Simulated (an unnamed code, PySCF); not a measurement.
Stretching the C1–N2 bond in CHN (SMILES C#N) (multiplicity 1 held, fragments rigid). Energies count from the point at 1.146 Å.
Geometry at that point (charge 0, multiplicity 1):
```xyz
3

C      0.00000     0.00000    -0.49688
N      0.00000     0.00000     0.64928
H      0.00000     0.00000    -1.56363
```

Restricted levels (R-, RO-) in cc, def2 and unpolarised 6-31G sets keep to the state of the molecule at rest. Unrestricted levels (U-) break spin symmetry where that is lower. Levels need not reach the same state.

Frozen-core correlation. Rows in 3-21G carry no dispersion term and start afresh at each structure.

The values were computed with the unnamed code (Gaussian basis) for Hartree–Fock, density functionals and correlated methods; PySCF for 3-21G rows. Values without a source in brackets are computed.

Question: One of these levels gives -4180.5 kJ/mol for the energy at R = 3.668 Å. Which?
A. R-CCSD(T)/cc-pVTZ
B. R-HF/3-21G
C. U-HF/cc-pVTZ
D. U-r2SCAN/cc-pVTZ

Answer: A, R-CCSD(T)/cc-pVTZ. The others give 1626.3 (R-HF/3-21G), 574.7 (U-HF/cc-pVTZ), 972.4 (U-r2SCAN/cc-pVTZ). The negative R-CCSD(T) value is a failure of the method and not the bond's true energy: with the triple bond pulled this far apart, coupled cluster on a closed-shell reference has turned over and fallen far below the minimum, whereas the true energy lies well above it.

Doubts at one or more of the structures used: a restricted determinant that unrestricted orbitals would lower (R-HF/3-21G, R-CCSD(T)/cc-pVTZ); a spin-contaminated determinant (U-HF/cc-pVTZ, U-r2SCAN/cc-pVTZ); other coupled-cluster roots lie near (R-CCSD(T)/cc-pVTZ); T1 above 0.05 (R-CCSD(T)/cc-pVTZ).

The unnamed code is a program for electronic structure.
